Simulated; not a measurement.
Input (BHLYP/def2-TZVPD):

Input:
```yaml
crystal:
  periodic: [false, false, false]
  atoms:
    - {symbol: C, position_ang: [-0.01016492, -0.27994848, 1.26025238]}
    - {symbol: N, position_ang: [0.02752705, 0.54107075, 0.00175175]}
    - {symbol: C, position_ang: [-0.01788448, -0.27138968, -1.26203737]}
    - {symbol: H, position_ang: [0.84891463, -0.94534137, 1.26048731]}
    - {symbol: H, position_ang: [0.02659022, 0.38821117, 2.11682979]}
    - {symbol: H, position_ang: [-0.93230591, -0.85474018, 1.26624623]}
    - {symbol: H, position_ang: [0.87379519, 1.11491211, 0.00110891]}
    - {symbol: H, position_ang: [0.84116373, -0.93674781, -1.27204628]}
    - {symbol: H, position_ang: [0.01364080, 0.40256842, -2.11426959]}
    - {symbol: H, position_ang: [-0.94005682, -0.84614662, -1.26628736]}
    - {symbol: H, position_ang: [-0.75613474, 1.19781794, 0.00637869]}
basis:
  gaussian:
    orbitals: def2-TZVPD
hamiltonian:
  xc: {name: BHLYP}
total_charge: 1
output: {forces: true}
```

End of the output:

```
WARN dft: RAYON_NUM_THREADS=4 ignored (pool sized by the plan → 4); use --threads N
Functional definition: BHLYP
integrals: 0.07 GiB planned
1059 factors; their error is unknown
mean field: 0.84 GiB planned
mean field evaluation 1: about -3678.3194 eV, gradient 6.4e1 eV
mean field evaluation 2: about -3680.5683 eV, gradient 5.5e1 eV
mean field evaluation 4: about -3687.0201 eV, gradient 2.2e0 eV
mean field evaluation 8: about -3687.0308 eV, gradient 3.9e-2 eV
mean field evaluation 16: about -3687.0224 eV, gradient 3.2e-5 eV
mean field -3687.02240218 eV, -135.4955741267 hartree, gradient 3.2e-5 eV, S^2 0.000000; 0 other end points of the search recorded, 0 dependent functions left out
the calculation of the forces begins
reference -3687.02254944 eV, -135.4955795385 hartree; 13, 13 occupied and 170, 170 virtual orbitals, 1059 factors
Total energy: -3687.02254944 eV, -135.4955795385 hartree
Atom 0 at    -0.010165    -0.279948     1.260252 Å, force     0.001947     0.044568    -0.098904 eV/Å
Atom 1 at     0.027527     0.541071     0.001752 Å, force     0.004690     0.092185     0.000298 eV/Å
Atom 2 at    -0.017884    -0.271390    -1.262037 Å, force     0.002553     0.043896     0.099191 eV/Å
Atom 3 at     0.848915    -0.945341     1.260487 Å, force    -0.199991     0.162947    -0.008087 eV/Å
Atom 4 at     0.026590     0.388211     2.116830 Å, force    -0.008351    -0.150584    -0.213827 eV/Å
Atom 5 at    -0.932306    -0.854740     1.266246 Å, force     0.215436     0.141817    -0.009430 eV/Å
Atom 6 at     0.873795     1.114912     0.001109 Å, force    -0.336090    -0.227253     0.000257 eV/Å
Atom 7 at     0.841164    -0.936748    -1.272046 Å, force    -0.199934     0.162884     0.010417 eV/Å
Atom 8 at     0.013641     0.402568    -2.114270 Å, force    -0.007045    -0.152032     0.212847 eV/Å
Atom 9 at    -0.940057    -0.846147    -1.266287 Å, force     0.215492     0.141754     0.009074 eV/Å
Atom 10 at    -0.756135     1.197818     0.006379 Å, force     0.311291    -0.260182    -0.001836 eV/Å
Dipole moment:     0.015494     0.304549     0.000986 e Å
```
